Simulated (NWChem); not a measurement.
# C3H4F2 (SMILES C/C(F)=C\F): HF/6-31G(d) (spherical functions)

Wanted: a geometry optimisation of C3H4F2. 

The calculation is run with NWChem 7.3.0.

## (1) The system as given

C3H4F2 has 9 atoms, charge 0, and is taken as a singlet. As SMILES, `C/C(F)=C\F`. The shape is that of a PBE0-D4/def2-TZVP optimisation. The run starts from this shape.

Bond lengths: C1–C2 1.476 Å, C2–F3 1.346 Å, C2–C4 1.323 Å, C4–F5 1.339 Å, C1–H6 1.089 Å, C1–H7 1.093 Å, C1–H8 1.093 Å, C4–H9 1.082 Å. Some angles: C1–C2–F3 114.4°, C1–C2–C4 128.4°, F3–C2–C4 117.1°, C2–C4–F5 120.9°, C2–C1–H6 110.3°, C2–C1–H7 110.3°, C2–C1–H8 110.3°, C2–C4–H9 124.5°, F5–C4–H9 114.6°, H6–C1–H7 109.0°.

## (2) A geometry optimisation at HF/6-31G(d) (spherical functions)

test.nw reads:

```
start test
memory total 2200 mb
geometry units au
   C     -0.15798110    -1.71133598    -1.33622534
   C      0.87607703     0.36622892     0.20957063
   F      3.40887696     0.57939003     0.12698960
   C     -0.36055974     2.00651120     1.63404618
   F     -2.88353309     1.92411914     1.81942831
   H     -2.20890087    -1.76519317    -1.17786629
   H      0.61283818    -3.52377230    -0.71204880
   H      0.35715824    -1.45527809    -3.32081572
   H      0.52326516     3.49202491     2.72479610
end
basis "ao basis" spherical bse
   C library 6-31G*
   F library 6-31G*
   H library 6-31G*
end
scf
   thresh 1e-07
   maxiter 80
   print low
end
driver
   maxiter 60
end
freq
   temp 3 298.15 400 700
end
task scf optimize
task scf frequencies
```

Run with:

```bash
nwchem test.nw > test.out
```

Output:

```text
Northwest Computational Chemistry Package (NWChem) 7.3.0
             --------------------------------------------------------

           Job information
           ---------------

    nwchem branch   = 7.3.0
    use scalapack   = T
    input           = test.nw
    prefix          = test.
    data base       = ./test.db
    status          = startup
    nproc           =        1

           Memory information
           ------------------

    heap     =     72089594 doubles =      550.0 Mbytes
    stack    =     72089599 doubles =      550.0 Mbytes
    global   =    144179200 doubles =     1100.0 Mbytes (distinct from heap & stack)
    total    =    288358393 doubles =     2200.0 Mbytes
    verify   = yes
    hardfail = no

           Directory information
           ---------------------

  0 permanent = .
  0 scratch   = .

                                NWChem Input Module
                                -------------------

 CS  symmetry detected

          ------
          auto-z
          ------
  no constraints, skipping    0.0000000000000000
  no constraints, skipping    0.0000000000000000

                             Geometry "geometry" -> ""
                             -------------------------

 Output coordinates in a.u. (scale by  1.000000000 to convert to a.u.)

  No.       Tag          Charge          X              Y              Z
 ---- ---------------- ---------- -------------- -------------- --------------
    1 C                    6.0000    -2.65645794     1.22214239     0.00000000
    2 C                    6.0000     0.09750714     0.78543464     0.00000000
    3 F                    9.0000     1.49943513     2.90721000     0.00000000
[... 5 lines of this table left out ...]
    9 H                    1.0000     3.36050313    -1.57555945     0.00000000

      Atomic Mass
      -----------

      C                 12.000000
      F                 18.998400
      H                  1.007825

 Effective nuclear repulsion energy (a.u.)     172.9751852227

            Nuclear Dipole moment (a.u.)
            ----------------------------
        X                 Y               Z
 ---------------- ---------------- ----------------
     0.0000000000    -0.0000000000     0.0000000000

      Symmetry information
      --------------------

 Group name             Cs
 Group number              2
 Group order               2
 No. of unique centers     8

      Symmetry unique atoms

     1    2    3    4    5    6    7    9

                                Z-matrix (autoz)
                                --------

 Units are Angstrom for bonds and degrees for angles

      Type          Name      I     J     K     L     M      Value
      ----------- --------  ----- ----- ----- ----- ----- ----------
    1 Stretch                  1     2                       1.47554
    2 Stretch                  1     6                       1.08890
    3 Stretch                  1     7                       1.09338
    4 Stretch                  1     8                       1.09338
    5 Stretch                  2     3                       1.34575
    6 Stretch                  2     4                       1.32283
    7 Stretch                  4     5                       1.33941
    8 Stretch                  4     9                       1.08160
    9 Bend                     1     2     3               114.44347
   10 Bend                     1     2     4               128.41443
   11 Bend                     2     1     6               110.27075
   12 Bend                     2     1     7               110.34799
   13 Bend                     2     1     8               110.34799
   14 Bend                     2     4     5               120.89604
   15 Bend                     2     4     9               124.54703
   16 Bend                     3     2     4               117.14210
   17 Bend                     5     4     9               114.55692
   18 Bend                     6     1     7               109.00434
   19 Bend                     6     1     8               109.00434
   20 Bend                     7     1     8               107.80982
   21 Torsion                  1     2     4     5          -0.00000
   22 Torsion                  1     2     4     9         180.00000
   23 Torsion                  3     2     1     6         180.00000
   24 Torsion                  3     2     1     7          59.52151
   25 Torsion                  3     2     1     8         -59.52151
   26 Torsion                  3     2     4     5         180.00000
   27 Torsion                  3     2     4     9           0.00000
   28 Torsion                  4     2     1     6           0.00000
   29 Torsion                  4     2     1     7        -120.47849
   30 Torsion                  4     2     1     8         120.47849

            XYZ format geometry
            -------------------
     9
 geometry
 C                    -1.40573711     0.64672995     0.00000000
 C                     0.05159856     0.41563414     0.00000000
 F                     0.79346696     1.53842939     0.00000000
[... 5 lines of this table left out ...]
 H                     1.77830180    -0.83375021     0.00000000

[... 149 lines left out ...]
       Final RHF  results
[... 4 lines left out ...]
      Two-electron energy =    290.093974751323
[... 20 lines left out ...]
@    0    -314.76485301  0.0D+00  0.01902  0.00491  0.00000  0.00000      8.2
[... 45 lines left out ...]
      One-electron energy =   -780.224785336666
[... 6 lines left out ...]
     step= 1.00 grad=-1.7D-03 hess= 1.1D-03 energy=   -314.765445 mode=downhill
[... 73 lines left out ...]
       Final RHF  results
[... 4 lines left out ...]
      Two-electron energy =    290.999727410216
[... 62 lines left out ...]
       Final RHF  results
[... 4 lines left out ...]
      Two-electron energy =    290.772086426666
[... 6 lines left out ...]
 new step= 0.88                   predicted energy=   -314.765540
[... 75 lines left out ...]
         Total SCF energy =   -314.765539515799
[... 2 lines left out ...]
 Nuclear repulsion energy =    173.709088155648
[... 65 lines left out ...]
         Total SCF energy =   -314.765542547740
[... 2 lines left out ...]
 Nuclear repulsion energy =    173.706680294228
[... 41 lines left out ...]
            Nuclear Dipole moment (a.u.)
[... 40 lines left out ...]
      One-electron energy =   -779.270307740758
[... 21 lines left out ...]
@    3    -314.76554260 -3.1D-06  0.00013  0.00004  0.00126  0.00292     40.7
[... 41 lines left out ...]
      One-electron energy =   -779.277780221118
[... 6 lines left out ...]
     step= 1.00 grad=-2.1D-07 hess= 9.3D-08 energy=   -314.765543 mode=downhill
[... 68 lines left out ...]
       Final RHF  results
[... 4 lines left out ...]
      Two-electron energy =    290.802760407891
[... 37 lines left out ...]
      Optimization converged
[... 59 lines left out ...]
                Final and change from initial internal coordinates
[... 85 lines left out ...]
      One-electron energy =   -779.278703639949
[... 12 lines left out ...]
 stpr_wrt_fd_dipole: overwrite of existing file./test.fd_ddipole
[... 37 lines left out ...]
 Derivative Dipole
[... 3 lines left out ...]
 d_dipole_x/<atom=   1,y> =     0.0451     [    0.2167]
[... 2 lines left out ...]
 d_dipole_x/<atom=   2,y> =     0.0717     [    0.3445]
[... 2 lines left out ...]
 d_dipole_x/<atom=   3,y> =    -0.1611     [   -0.7737]
[... 2 lines left out ...]
 d_dipole_x/<atom=   4,y> =     0.0229     [    0.1098]
[... 2 lines left out ...]
 d_dipole_x/<atom=   5,y> =    -0.0069     [   -0.0333]
[... 2 lines left out ...]
 d_dipole_x/<atom=   6,y> =    -0.0888     [   -0.4264]
[... 2 lines left out ...]
 d_dipole_x/<atom=   7,y> =     0.0461     [    0.2212]
[... 2 lines left out ...]
 d_dipole_x/<atom=   8,y> =     0.0461     [    0.2212]
[... 2 lines left out ...]
 d_dipole_x/<atom=   9,y> =     0.0250     [    0.1199]
[... 3 lines left out ...]
 d_dipole_y/<atom=   1,x> =    -0.0899     [   -0.4320]
[... 2 lines left out ...]
 d_dipole_y/<atom=   2,x> =     0.4222     [    2.0281]
[... 2 lines left out ...]
 d_dipole_y/<atom=   3,x> =    -0.4995     [   -2.3994]
[... 2 lines left out ...]
 d_dipole_y/<atom=   4,x> =     0.5711     [    2.7433]
[... 2 lines left out ...]
 d_dipole_y/<atom=   5,x> =    -0.4850     [   -2.3295]
[... 2 lines left out ...]
 d_dipole_y/<atom=   6,x> =    -0.0308     [   -0.1479]
[... 2 lines left out ...]
 d_dipole_y/<atom=   7,x> =     0.0646     [    0.3103]
[... 2 lines left out ...]
 d_dipole_y/<atom=   8,x> =     0.0646     [    0.3103]
[... 2 lines left out ...]
 d_dipole_y/<atom=   9,x> =    -0.0173     [   -0.0833]
[... 3 lines left out ...]
 Z vector of derivative dipole (au) [debye/angstrom]
[... 2 lines left out ...]
 d_dipole_z/<atom=   1,z> =     0.2004     [    0.9625]
[... 2 lines left out ...]
 d_dipole_z/<atom=   2,z> =     0.0722     [    0.3469]
[... 2 lines left out ...]
 d_dipole_z/<atom=   3,z> =    -0.2025     [   -0.9727]
[... 2 lines left out ...]
 d_dipole_z/<atom=   4,z> =    -0.0495     [   -0.2376]
[... 2 lines left out ...]
 d_dipole_z/<atom=   5,z> =    -0.1837     [   -0.8824]
[... 2 lines left out ...]
 d_dipole_z/<atom=   6,z> =     0.0794     [    0.3814]
[... 2 lines left out ...]
 d_dipole_z/<atom=   7,z> =    -0.0562     [   -0.2697]
[... 2 lines left out ...]
 d_dipole_z/<atom=   8,z> =    -0.0562     [   -0.2697]
[... 2 lines left out ...]
 d_dipole_z/<atom=   9,z> =     0.1960     [    0.9414]
[... 127 lines left out ...]
          MASS-WEIGHTED PROJECTED HESSIAN (Hartree/Bohr/Bohr/Kamu)
[... 11 lines left out ...]
              11           12           13           14           15           16           17           18           19           20
   ----- ----- ----- ----- -----
   11    8.19217D+01
   12   -1.25487D-08  1.13022D+01
   13   -9.31314D+00  3.34163D-08  8.64901D+00
   14   -2.21888D+01 -2.82553D-08  9.19151D+00  2.11000D+01
[... 12 lines of this table left out ...]
   27   -3.61904D-07 -1.27169D+01  4.15845D-07 -3.42063D-07  1.09227D+00  1.23260D-06 -2.19946D-06 -1.60486D-01  2.44598D+00 -3.93912D-01

              21           22           23           24           25           26           27
   ----- ----- ----- ----- -----
   21    2.62331D+02
   22   -7.58174D+00  8.08160D+01
   23    1.66272D+01 -4.44654D+01  1.41540D+02
   24   -2.41675D+01 -6.46187D+01  1.35072D+02  2.62331D+02
   25    1.94229D-02 -3.03717D-01  1.54150D-01 -1.94170D-02  4.12533D+02
   26   -3.12822D-02  8.74963D-01 -2.70304D-01  3.12747D-02 -3.44383D+01  7.44962D+01
   27   -4.38837D-01 -2.44599D+00  3.93923D-01 -4.38820D-01  1.42494D-06 -8.66605D-07  2.63912D+01

 center of mass
 --------------
 x =   0.10796934 y =  -0.04166031 z =   0.00000000

 moments of inertia (a.u.)
 ------------------
         467.642039901141           1.639043523345           0.000000000000
           1.639043523345         199.052446200830           0.000000000000
           0.000000000000           0.000000000000         655.617649955007

 Rotational Constants
 --------------------
 A=   0.302449 cm-1  (  0.435147 K)
 B=   0.128729 cm-1  (  0.185208 K)
 C=   0.091822 cm-1  (  0.132109 K)

 Temperature                      =   298.15K
 frequency scaling parameter      =   1.0000

 Zero-Point correction to Energy  =   43.934 kcal/mol  (  0.070013 au)
 Thermal correction to Energy     =   47.095 kcal/mol  (  0.075051 au)
 Thermal correction to Enthalpy   =   47.688 kcal/mol  (  0.075995 au)

 Total Entropy                    =   71.878 cal/mol-K
   - Translational                =   38.961 cal/mol-K (mol. weight =  78.0281)
   - Rotational                   =   25.604 cal/mol-K (symmetry #  =        1)
   - Vibrational                  =    7.313 cal/mol-K

 Cv (constant volume heat capacity) =   16.622 cal/mol-K
   - Translational                  =    2.979 cal/mol-K
   - Rotational                     =    2.979 cal/mol-K
   - Vibrational                    =   10.663 cal/mol-K

 Temperature                      =   400.00K
 frequency scaling parameter      =   1.0000

 Zero-Point correction to Energy  =   43.934 kcal/mol  (  0.070013 au)
 Thermal correction to Energy     =   48.987 kcal/mol  (  0.078065 au)
 Thermal correction to Enthalpy   =   49.781 kcal/mol  (  0.079331 au)

 Total Entropy                    =   77.890 cal/mol-K
   - Translational                =   40.420 cal/mol-K (mol. weight =  78.0281)
   - Rotational                   =   26.479 cal/mol-K (symmetry #  =        1)
   - Vibrational                  =   10.991 cal/mol-K

 Cv (constant volume heat capacity) =   20.476 cal/mol-K
   - Translational                  =    2.979 cal/mol-K
   - Rotational                     =    2.979 cal/mol-K
   - Vibrational                    =   14.518 cal/mol-K

 Temperature                      =   700.00K
 frequency scaling parameter      =   1.0000

 Zero-Point correction to Energy  =   43.934 kcal/mol  (  0.070013 au)
 Thermal correction to Energy     =   56.572 kcal/mol  (  0.090153 au)
 Thermal correction to Enthalpy   =   57.962 kcal/mol  (  0.092369 au)

 Total Entropy                    =   92.918 cal/mol-K
   - Translational                =   43.199 cal/mol-K (mol. weight =  78.0281)
   - Rotational                   =   28.147 cal/mol-K (symmetry #  =        1)
   - Vibrational                  =   21.572 cal/mol-K

 Cv (constant volume heat capacity) =   29.406 cal/mol-K
   - Translational                  =    2.979 cal/mol-K
   - Rotational                     =    2.979 cal/mol-K
   - Vibrational                    =   23.447 cal/mol-K

          -------------------------------------------------
          NORMAL MODE EIGENVECTORS IN CARTESIAN COORDINATES
          -------------------------------------------------
             (Projected Frequencies expressed in cm-1)

                    1           2           3           4           5           6

 P.Frequency       -0.00       -0.00       -0.00       -0.00        0.00        0.00

           1    -0.00120    -0.12174    -0.00032    -0.00022     0.00266    -0.02012
[... 25 lines of this table left out ...]
          27     0.12407    -0.00228     0.18387     0.14482     0.00015     0.00186

                    7           8           9          10          11          12

 P.Frequency      188.58      260.93      363.84      446.34      500.10      620.70

           1     0.00000    -0.04785     0.00000    -0.10447     0.00000     0.01547
[... 25 lines of this table left out ...]
          27     0.00696    -0.00000     0.33881     0.00000     0.34116    -0.00000

                   13          14          15          16          17          18

 P.Frequency      908.11      964.12     1124.18     1176.13     1270.70     1369.10

           1    -0.17487    -0.00000    -0.00520    -0.00000     0.00410    -0.03402
[... 25 lines of this table left out ...]
          27    -0.00000     0.82389     0.00000     0.10947    -0.00000     0.00000

                   19          20          21          22          23          24

 P.Frequency     1477.20     1584.18     1621.10     1628.34     1982.84     3213.02

           1     0.00208     0.14067    -0.00000    -0.00380     0.02145     0.04312
[... 25 lines of this table left out ...]
          27     0.00000     0.00000     0.00651    -0.00000    -0.00000     0.00000

                   25          26          27

 P.Frequency     3268.23     3323.88     3455.05

           1     0.00000     0.02735    -0.00000
[... 25 lines of this table left out ...]
          27     0.00101    -0.00000     0.00000

 ----------------------------------------------------------------------------
 Normal Eigenvalue ||    Projected Derivative Dipole Moments (debye/angs)
  Mode   [cm**-1]  ||      [d/dqX]             [d/dqY]           [d/dqZ]
 ------ ---------- || ------------------ ------------------ -----------------
    1       -0.000 ||      -0.000              -0.001            -0.060
    2       -0.000 ||      -0.010              -0.022             0.001
    3       -0.000 ||      -0.000              -0.000            -0.035
[... 23 lines of this table left out ...]
   27     3455.051 ||      -0.221              -0.288            -0.000
 ----------------------------------------------------------------------------

 ----------------------------------------------------------------------------
 Normal Eigenvalue ||           Projected Infra Red Intensities
  Mode   [cm**-1]  || [atomic units] [(debye/angs)**2] [(KM/mol)] [arbitrary]
 ------ ---------- || -------------- ----------------- ---------- -----------
    1       -0.000 ||    0.000158           0.004         0.154       0.081
    2       -0.000 ||    0.000025           0.001         0.024       0.013
    3       -0.000 ||    0.000052           0.001         0.050       0.027
[... 23 lines of this table left out ...]
   27     3455.051 ||    0.005716           0.132         5.572       2.936
 ----------------------------------------------------------------------------

 vib:animation  F

 Task  times  cpu:       15.5s     wall:       15.5s
 Total times  cpu:       65.3s     wall:       65.3s
```

Wall time 66 s (1 thread of INTEL XEON PLATINUM 8581C at 2.10GHz (Emerald Rapids), shared host); peak memory 0.15 GiB.

Steps, from the record of the run:

| step | energy from the first frame kept (eV) |
| --- | --- |
| 0 | 0.0000 |
| 1 | -0.0178 |
| 2 | -0.0187 |
| 3 | -0.0188 |
| 4 | -0.0188 |

After the run. Bond lengths: C1–C2 1.487 Å, C2–F3 1.337 Å, C2–C4 1.309 Å, C4–F5 1.333 Å, C1–H6 1.081 Å, C1–H7 1.085 Å, C1–H8 1.085 Å, C4–H9 1.070 Å. Some angles: C1–C2–F3 113.9°, C1–C2–C4 128.7°, F3–C2–C4 117.4°, C2–C4–F5 120.9°, C2–C1–H6 110.6°, C2–C1–H7 110.1°, C2–C1–H8 110.1°, C2–C4–H9 124.8°, F5–C4–H9 114.3°, H6–C1–H7 109.1°.

## (3) Outcome

Level: HF/6-31G* (spherical functions).

```
                   quantity          value
    total energy at the end  -314.76554 Eh
 lowest harmonic wavenumber       189 cm⁻¹
highest harmonic wavenumber      3455 cm⁻¹
          zero-point energy   183.8 kJ/mol
```

In words: At the final geometry: Bond lengths: C1–C2 1.487 Å, C2–F3 1.337 Å, C2–C4 1.309 Å, C4–F5 1.333 Å, C1–H6 1.081 Å, C1–H7 1.085 Å, C1–H8 1.085 Å, C4–H9 1.070 Å. Some angles: C1–C2–F3 113.9°, C1–C2–C4 128.7°, F3–C2–C4 117.4°, C2–C4–F5 120.9°, C2–C1–H6 110.6°, C2–C1–H7 110.1°, C2–C1–H8 110.1°, C2–C4–H9 124.8°, F5–C4–H9 114.3°, H6–C1–H7 109.1°. All 21 modes are real, so the shape is a minimum at this level. The optimisation took 5 steps and changed the energy by -0.019 eV.
